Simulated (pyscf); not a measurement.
Elementary routes open to HO–As(OH)–OH + H atom (H•) in the gas phase (doublet surface):
A. water (H₂O) + HO–As•–OH (As–O broken; H–O formed)
B. •O–As(OH)–OH + hydrogen (H₂) (H–O broken; H–H formed)

Optimised with ωB97X-D3(BJ)/def2-SVP in PySCF.

Q: Rank the routes by free-energy barrier at 1200 K, lowest first, for ωB97M-D3(BJ)/def2-TZVP energies (ideal gas, 1 atm, RRHO with modes under 100 cm⁻¹ raised to 100, one conformer, R ln 2 for chiral ones without a mode under 150 cm⁻¹).

A: B (41.5 kcal/mol), A (43.3 kcal/mol)

Route B is the fastest of these, ahead of the next by 1.8 kcal/mol. The most stable products are those of A (ΔG = -36.1 kcal/mol), whose barrier is 1.8 kcal/mol higher: the kinetic and the thermodynamic product differ. At 298 K B is still the fastest. A: On the product side the descent ends in a bound adduct, 9.8 kcal/mol under the separated species and 54.0 kcal/mol under the saddle at ωB97X-D3(BJ)/def2-TZVP. Only these routes are compared; each barrier is that of the saddle found, and lower ones may exist. Elements up to Kr have no core potential and no relativistic terms here.
